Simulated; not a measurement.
Molecule: C₇H₁₃, net charge 0, doublet state. It need not be the lowest isomer of its formula. 
Geometry from a B3LYP-D3(BJ)/def2-TZVP optimisation:
SMILES: [CH2]C(C)(C)CC=C
```xyz
20

C     -1.3722    -0.2659     1.2415
C     -0.7632    -0.3160    -0.1209
C     -1.0172     0.9965    -0.8716
C     -1.3687    -1.4893    -0.9115
C      0.7763    -0.5710    -0.0126
C      1.5322     0.4782     0.7371
C      2.5013     1.2280     0.2280
H     -1.6107     0.6736     1.7203
H     -1.4898    -1.1744     1.8187
H     -2.0883     1.1648    -0.9972
H     -0.5968     1.8465    -0.3334
H     -0.5584     0.9701    -1.8625
H     -2.4443    -1.3567    -1.0371
H     -1.2024    -2.4365    -0.3940
H     -0.9151    -1.5609    -1.9028
H      0.9158    -1.5386     0.4814
H      1.1810    -0.6657    -1.0247
H      1.2443     0.6212     1.7752
H      3.0174     1.9719     0.8213
H      2.8158     1.1218    -0.8046
```
Charge 0, spin multiplicity 2.


Property: enthalpy of formation at 298 K (from the atomisation energy, B3LYP-D3(BJ)/def2-TZVP harmonic zero-point and thermal terms from the program, and the atoms' enthalpies of formation in the G2/97 table; no spin-orbit terms, and no core term in the frozen-core levels), in kcal/mol. Correlated levels leave the core frozen unless marked. UHF or UKS for open shells. No spin-orbit coupling. Non-relativistic. The coupled-cluster limit lacks core correlation, which all-electron functionals hold. Basis-set limits of correlation are two-point, X^-3; Hartree-Fock from the larger set. The bracket is a focal-point correction in the basis named.

| level | program | enthalpy of formation at 298 K (kcal/mol) | minus last row |
|---|---|---|---|
| BLYP/def2-TZVPD | unnamed code | 65.4 | 31.6 |
| r2SCAN-D4/def2-TZVPD | unnamed code + dftd4 | 26.2 | -7.6 |
| PBE0/def2-SVP | unnamed code | 5.5 | -28.3 |
| PBE0-D3(BJ)/def2-TZVPD | unnamed code + dftd3 | 15.3 | -18.5 |
| PBE0/def2-TZVP | unnamed code | 25.5 | -8.3 |
| PBE0/def2-TZVPD | unnamed code | 25.2 | -8.6 |
| BHLYP-D4/def2-TZVPD | unnamed code + dftd4 | 74.2 | 40.4 |
| LC-wPBE/def2-TZVPD | unnamed code | 34.7 | 0.9 |
| B2GP-PLYP-D4/def2-TZVPD | unnamed code + dftd4 | 55.3 | 21.5 |
| MP2/6-31G* | unnamed code | 171.7 | 137.9 |
| MP2/cc-pVDZ | unnamed code | 142.4 | 108.6 |
| RI-MP2/cc-pVTZ | unnamed code | 55.8 | 22.0 |
| SCS-MP2/STO-3G | unnamed code | -25.8 | -59.6 |
| CCSD(T)/cc-pVTZ | unnamed code | 75.1 | 41.3 |
| RI-MP2/CBS(cc-pVTZ,cc-pVQZ)+[CCSD(T)-MP2]/cc-pVTZ | unnamed code | 33.8 | 0.0 |
